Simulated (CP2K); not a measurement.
# BHCl2 (SMILES [H]B(Cl)Cl): PM3

What is the vertical ionisation energy of BHCl2 at PM3? 

The calculation is run with CP2K 2026.2.

2 further runs of the same task are left out: 2 set aside as unsound or not needed.

## 1. The structure to begin with

BHCl2: 4 atoms, total charge 0, spin state singlet. SMILES: `[H]B(Cl)Cl`. The coordinates come from a GFN2-xTB relaxation.

Bond lengths: B1–Cl2 1.701 Å, B1–Cl3 1.702 Å, B1–H4 1.173 Å. Angles: Cl2–B1–Cl3 120.2°, Cl2–B1–H4 119.9°, Cl3–B1–H4 119.9°.

## 2. The energy at PM3

Contents of molecule.xyz:

```xyz
4

B     -0.067270    -0.112350     0.001160
Cl     1.633390    -0.145760     0.012580
Cl    -0.893540     1.375320    -0.017490
H     -0.672580    -1.117210     0.003750
```

Contents of mol.inp:

```
&GLOBAL
  PROJECT mol
  RUN_TYPE ENERGY
  PRINT_LEVEL MEDIUM
&END
&FORCE_EVAL
  METHOD QS
  &DFT
    &QS
      METHOD PM3
      EPS_DEFAULT 1.0E-10
      &SE
        &COULOMB
          CUTOFF [angstrom] 50
          RC_RANGE [angstrom] 0
        &END
        &EXCHANGE
          CUTOFF [angstrom] 50
          RC_RANGE [angstrom] 0
        &END
      &END
    &END
    &POISSON
      PERIODIC NONE
      POISSON_SOLVER ANALYTIC
    &END
    &SCF
      SCF_GUESS ATOMIC
      EPS_SCF 1.0E-06
      MAX_SCF 150
      &DIAGONALIZATION
        ALGORITHM STANDARD
      &END
      &MIXING
        METHOD DIRECT_P_MIXING
        ALPHA 0.4
      &END
    &END
    &PRINT
      &MOMENTS
        PERIODIC F
        REFERENCE COM
        MAX_MOMENT 1
      &END
      &MO ON
        ENERGIES T
        OCCUPATION_NUMBERS T
        NDIGITS 6
        &EACH
          QS_SCF 0
        &END
        ADD_LAST NUMERIC
      &END
      &HIRSHFELD OFF
      &END
    &END
  &END
  &SUBSYS
    &CELL
      ABC 12.5 12.5 10
      PERIODIC NONE
    &END
    &TOPOLOGY
      COORD_FILE_NAME molecule.xyz
      COORD_FILE_FORMAT XYZ
      &CENTER_COORDINATES
      &END
    &END
  &END
&END
```

Command:

```console
OMP_NUM_THREADS=1 cp2k.psmp -i mol.inp > mol.out 2>&1
```

Output:

```text
CP2K| version string:                                       CP2K version 2026.2
[...]
 GLOBAL| Method name                                                        CP2K
[...]
 GLOBAL| Run type                                                         ENERGY
[...]
                             - Atoms:                                          4
[...]
                             - Spherical basis functions:                     13
[...]
 Number of electrons:                                                         18
[...]
     1 P_Mix/Diag. 0.40E+00    0.0     0.66768284       -23.6596827910 -2.37E+01
[...]
    18 DIIS/Diag.  0.25E-06    0.0     0.00000091       -26.0620670498 -2.40E-11
  *** SCF run converged in    18 steps ***
  Core-core repulsion energy [eV]:                            624.10310537204498
  Core Hamiltonian energy [eV]:                             -1063.41949154445047
  Two-electron integral energy [eV]:                         -539.73704882956588
  Electronic energy [eV]:                                   -1333.28801595923346
  Total energy [eV]:                                         -709.18491058718848
  Atomic reference energy [eV]:                               706.23116542372611
  Heat of formation [kcal/mol]:                               -68.11498702200210
[...]
 SE_DIPOLE| Moment [Debye]          0.67514630       1.12936020      -0.00832879
 SE_DIPOLE| Derivative [a.u.]       0.00000000       0.00000000       0.00000000
 ENERGY| Total FORCE_EVAL ( QS ) energy [hartree]            -26.062067049791658
[...]
```

It took 0.26 s on 1 thread of Arm Neoverse V1, shared host.

## 3. The doublet cation

molecule.xyz is that of step 2.

Contents of gas.inp:

```
&GLOBAL
  PROJECT gas
  RUN_TYPE ENERGY
  PRINT_LEVEL MEDIUM
&END GLOBAL

&FORCE_EVAL
  METHOD QS
  &DFT
    CHARGE 1
    MULTIPLICITY 2
    LSD T
    # Quickstep
    &QS
      METHOD PM3
      EPS_DEFAULT 1.0E-10
      &SE
        &COULOMB
          CUTOFF [angstrom] 50
          RC_RANGE [angstrom] 0
        &END COULOMB
        &EXCHANGE
          CUTOFF [angstrom] 50
          RC_RANGE [angstrom] 0
        &END EXCHANGE
      &END SE
    &END QS
    # isolated system
    &POISSON
      PERIODIC NONE
      POISSON_SOLVER ANALYTIC
    &END POISSON
    &SCF
      SCF_GUESS ATOMIC
      EPS_SCF 1.0E-06
      MAX_SCF 40
      &OT
        MINIMIZER DIIS
        PRECONDITIONER FULL_ALL
      &END OT
      &OUTER_SCF
        EPS_SCF 1.0E-06
        MAX_SCF 8
      &END OUTER_SCF
    &END SCF
    &PRINT
      &MOMENTS
        PERIODIC F
        REFERENCE COM
        MAX_MOMENT 1
      &END MOMENTS
      &MO_CUBES
        NLUMO 3
        NHOMO -1
        WRITE_CUBE F
      &END MO_CUBES
      &HIRSHFELD OFF
      &END HIRSHFELD
    &END PRINT
  &END DFT
  &SUBSYS
    # vacuum box
    &CELL
      ABC 12.5 12.5 10
      PERIODIC NONE
    &END CELL
    &TOPOLOGY
      COORD_FILE_NAME molecule.xyz
      COORD_FILE_FORMAT XYZ
      &CENTER_COORDINATES
      &END CENTER_COORDINATES
    &END TOPOLOGY
  &END SUBSYS
&END FORCE_EVAL
```

Command:

```console
OMP_NUM_THREADS=1 cp2k.psmp -i gas.inp -o gas.out
```

Output:

```text
CP2K| version string:                                       CP2K version 2026.2
[...]
 GLOBAL| Method name                                                        CP2K
[...]
 GLOBAL| Run type                                                         ENERGY
[...]
                             - Atoms:                                          4
[...]
                             - Spherical basis functions:                     13
[...]
 Number of electrons:                                                          9
[...]
     1 OT DIIS     0.15E+00    0.0     0.18897175       -23.2613816028 -2.33E+01
[...]
     5 OT DIIS     0.15E+00    0.0     0.00000098       -25.6570299221 -5.64E-10
  *** SCF run converged in     5 steps ***
  Core-core repulsion energy [eV]:                            624.10310537204498
  Core Hamiltonian energy [eV]:                             -1004.30245264379118
  Two-electron integral energy [eV]:                         -635.92788511361698
  Electronic energy [eV]:                                   -1322.26639520059962
  Total energy [eV]:                                         -698.16328982855453
  Atomic reference energy [eV]:                               706.23116542372611
  Heat of formation [kcal/mol]:                               186.04964580494268
[...]
 SE_DIPOLE| Moment [Debye]         -3.04343995       2.36821157      -0.04266480
 SE_DIPOLE| Derivative [a.u.]       0.00000000       0.00000000       0.00000000
 *** WARNING in qs_scf_post_se.F:140 :: Printing of MO cube files not ***
 *** implemented for Semi-Empirical method.                           ***
 ENERGY| Total FORCE_EVAL ( QS ) energy [hartree]            -25.657029922068425
[...]
```

Run time: 2.1 s. Hardware: 1 thread of Arm Neoverse V1, shared host.

## 4. Results

Level: PM3.

```
                                          quantity           value
                       singlet BHCl2: total energy    -26.06207 Eh
                      singlet BHCl2: dipole moment          1.32 D
                        singlet BHCl2: HOMO energy       -11.27 eV
                  singlet BHCl2: heat of formation  -68.1 kcal/mol
                      doublet cation: total energy    -25.65703 Eh
                 doublet cation: heat of formation  186.0 kcal/mol
vertical ionisation energy (to the doublet cation)       11.022 eV
```

What this shows: Removing an electron at fixed nuclei costs 11.02 eV (254 kcal/mol).
